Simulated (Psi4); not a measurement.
# C2H2O (ethenone) at MP2/d-aug-cc-pVDZ (density fitting, density fitting for correlation)

What is the vertical ionisation energy of C2H2O (ethenone) at MP2/d-aug-cc-pVDZ (density fitting, density fitting for correlation)? 

The calculation is run with Psi4 1.11.

3 further runs of the same task are left out: 3 set aside as unsound or not needed.

### 1 The system as given

C2H2O: 5 atoms, total charge 0, spin state singlet. SMILES: `C=C=O`. The shape is that of a PBE0-D4/def2-TZVP optimisation.

Bond lengths: C1–C2 1.307 Å, C2–O3 1.156 Å, C1–H4 1.080 Å, C1–H5 1.080 Å. Angles: C1–C2–O3 180.0°, C2–C1–H4 119.5°, C2–C1–H5 119.5°, H4–C1–H5 121.1°.

### 2 The energy at MP2/d-aug-cc-pVDZ (density fitting, density fitting for correlation)

Contents of job.in:

```
memory 1600 MB

molecule geom {
  C     -0.68370291     0.52723359    -0.51154886
  C      1.01157039    -0.81220429     0.68502572
  O      2.51144602    -1.99744051     1.74365030
  H     -2.27541923    -0.41063749    -1.37779932
  H     -0.46959694     2.55377588    -0.61756250
  units au
  no_reorient
  no_com
}

set basis d-aug-cc-pVDZ
set scf_type disk_df
set mp2_type df

energy("mp2")
```

On the command line:

```sh
psi4 job.in job.out -n 1
```

job.out:

```text
[...]
  Running in c1 symmetry.
[...]
  Nuclear repulsion =   58.789494032139807
[...]
  Multiplicity = 1
[...]
  Nalpha       = 11
  Nbeta        = 11
[...]
    Number of basis functions: 122
[...]
   @DF-RHF iter   1:  -151.66506452270085   -8.04470e-01   3.38693e-03 ADIIS/DIIS
[...]
   @DF-RHF iter  12:  -151.74923939427131   -4.91696e-12   2.55906e-09 DIIS
[...]
    Orbital Energies [Eh]
    ---------------------
    Doubly Occupied:
       1A    -20.641599     2A    -11.394006     3A    -11.247211
       4A     -1.484737     5A     -1.058054     6A     -0.762391
       7A     -0.682552     8A     -0.658964     9A     -0.646464
      10A     -0.563256    11A     -0.366616
[...]
  @DF-RHF Final Energy:  -151.74923939427131
   => Energetics <=
    Nuclear Repulsion Energy =             58.7894940321398067
    One-Electron Energy =                -322.0657663344652519
    Two-Electron Energy =                 111.5270329080541103
    Total Energy =                       -151.7492393942713136
[...]
 Multipole Moments:
 ------------------------------------------------------------------------------------
     Multipole            Electronic (a.u.)      Nuclear  (a.u.)        Total (a.u.)
 ------------------------------------------------------------------------------------
 L = 1.  Multiply by 2.5417464519 to convert [e a0] to [Debye]
 Dipole X            :        -19.7861694           19.3137569           -0.4724125
 Dipole Y            :         15.9195218          -15.5462099            0.3733119
 Dipole Z            :        -13.3281124           12.9947017           -0.3334106
 Magnitude           :                                                    0.6882572
[...]
```

Wall time 4.2 s (1 thread of Intel Xeon Platinum 8259CL at 2.50GHz (Skylake/Cascade Lake), shared host); peak memory 0.28 GiB.

### 3 The doublet cation at the same level

Contents of calc.py:

```python
import psi4

psi4.set_memory(1600000000)
psi4.set_num_threads(1)
psi4.set_output_file('output.dat', False)

m = psi4.geometry("""
1 2
C     -0.361800     0.279000    -0.270700
C      0.535300    -0.429800     0.362500
O      1.329000    -1.057000     0.922700
H     -1.204100    -0.217300    -0.729100
H     -0.248500     1.351400    -0.326800
no_reorient
no_com
""")

psi4.set_options({
    'reference': 'uhf',
    'scf_type': 'disk_df',
    'mp2_type': 'df',
})

energy_value = psi4.energy("mp2/d-aug-cc-pVDZ", molecule=m)
print('E =', round(energy_value, 9))
for k, v in sorted(psi4.core.scalar_variables().items()):
    print(f'{k:45s} {v:18.10f}')
```

On the command line:

```sh
python calc.py
```

output.dat:

```text
[...]
  Running in c1 symmetry.
[...]
  Nuclear repulsion =   58.789494011643441
[...]
  Multiplicity = 2
[...]
  Nalpha       = 11
  Nbeta        = 10
[...]
    Number of basis functions: 122
[...]
   @DF-UHF iter   1:  -151.35991532682283   -4.99321e-01   2.74690e-03 DIIS/ADIIS
[...]
   @DF-UHF iter  18:  -151.43460095617885   -6.13909e-12   5.71120e-09 DIIS
[...]
   @S^2 Observed:                8.360889304E-01
[...]
    Orbital Energies [Eh]
    ---------------------
    Alpha Occupied:
       1A    -21.003088     2A    -11.705818     3A    -11.599056
       4A     -1.824421     5A     -1.414504     6A     -1.082110
       7A     -1.002668     8A     -0.993246     9A     -0.976666
      10A     -0.888522    11A     -0.748813
    Alpha Virtual:
      12A     -0.161055    13A     -0.124471    14A     -0.097411
      15A     -0.087773    16A     -0.083398    17A     -0.081213
      18A     -0.058264    19A     -0.052424    20A     -0.051403
      21A     -0.050727    22A     -0.049520    23A     -0.047339
      24A     -0.042047    25A     -0.037767    26A     -0.033078
[...]
  @DF-UHF Final Energy:  -151.43460095617885
   => Energetics <=
    Nuclear Repulsion Energy =             58.7894940116434412
    One-Electron Energy =                -315.1035483171270926
    Two-Electron Energy =                 104.8794533493047823
    Total Energy =                       -151.4346009561788549
  UHF NO Occupations:
  HONO-2 :    9  A 1.9932807
  HONO-1 :   10  A 1.9671393
[...]
 Multipole Moments:
 ------------------------------------------------------------------------------------
     Multipole            Electronic (a.u.)      Nuclear  (a.u.)        Total (a.u.)
 ------------------------------------------------------------------------------------
 L = 1.  Multiply by 2.5417464519 to convert [e a0] to [Debye]
 Dipole X            :        -19.3955135           19.3137569           -0.0817566
 Dipole Y            :         15.5979023          -15.5462099            0.0516924
 Dipole Z            :        -13.0813618           12.9947017           -0.0866601
 Magnitude           :                                                    0.1298700
[...]
```

The script printed:

```text
E = -151.855044574
CURRENT CORRELATION ENERGY                         -0.4204436176
CURRENT ENERGY                                   -151.8550445738
CURRENT REFERENCE ENERGY                         -151.4346009562
CUSTOM SCS-MP2 CORRELATION ENERGY                  -0.4082430407
CUSTOM SCS-MP2 TOTAL ENERGY                      -151.8428439969
DD SOLVATION ENERGY                                 0.0000000000
HF KINETIC ENERGY                                 151.2681021834
HF POTENTIAL ENERGY                              -302.7027031396
HF TOTAL ENERGY                                  -151.4346009562
HF VIRIAL RATIO                                     2.0011006866
MP2 CORRELATION ENERGY                             -0.4204436176
MP2 DOUBLES ENERGY                                 -0.4204436176
MP2 OPPOSITE-SPIN CORRELATION ENERGY               -0.3093405787
MP2 SAME-SPIN CORRELATION ENERGY                   -0.1111030389
MP2 SINGLES ENERGY                                 -0.0000000000
MP2 TOTAL ENERGY                                 -151.8550445738
NUCLEAR REPULSION ENERGY                           58.7894940116
ONE-ELECTRON ENERGY                              -315.1035483171
PCM POLARIZATION ENERGY                             0.0000000000
PE ENERGY                                           0.0000000000
SCF ITERATION ENERGY                             -151.4346009562
SCF ITERATIONS                                     18.0000000000
SCF TOTAL ENERGY                                 -151.4346009562
SCS-MP2 CORRELATION ENERGY                         -0.4082430407
SCS-MP2 TOTAL ENERGY                             -151.8428439969
TWO-ELECTRON ENERGY                               104.8794533493
```

Wall time 4.5 s (1 thread of Intel Xeon Platinum 8259CL at 2.50GHz (Skylake/Cascade Lake), shared host); peak memory 0.28 GiB.

### 4 What came out

At MP2/d-aug-cc-pVDZ (density fitting, density fitting for correlation):

```
                                                                  quantity          value
                                               singlet C2H2O: total energy  -152.21334 Eh
                        singlet C2H2O: HOMO energy (Hartree–Fock orbitals)       -9.98 eV
                        singlet C2H2O: LUMO energy (Hartree–Fock orbitals)        0.19 eV
                      singlet C2H2O: HOMO–LUMO gap (Hartree–Fock orbitals)       10.17 eV
                                         singlet C2H2O: correlation energy     -464.1 mEh
                                              doublet cation: total energy  -151.85504 Eh
doublet cation: HOMO energy (Hartree–Fock orbitals) (highest over α and β)      -20.38 eV
 doublet cation: LUMO energy (Hartree–Fock orbitals) (lowest over α and β)       -7.30 eV
                                        doublet cation: correlation energy     -420.4 mEh
                         doublet cation: ⟨S²⟩ of the reference determinant          0.836
                        vertical ionisation energy (to the doublet cation)       9.750 eV
```

The vertical ionisation energy comes to 9.75 eV (941 kJ/mol).
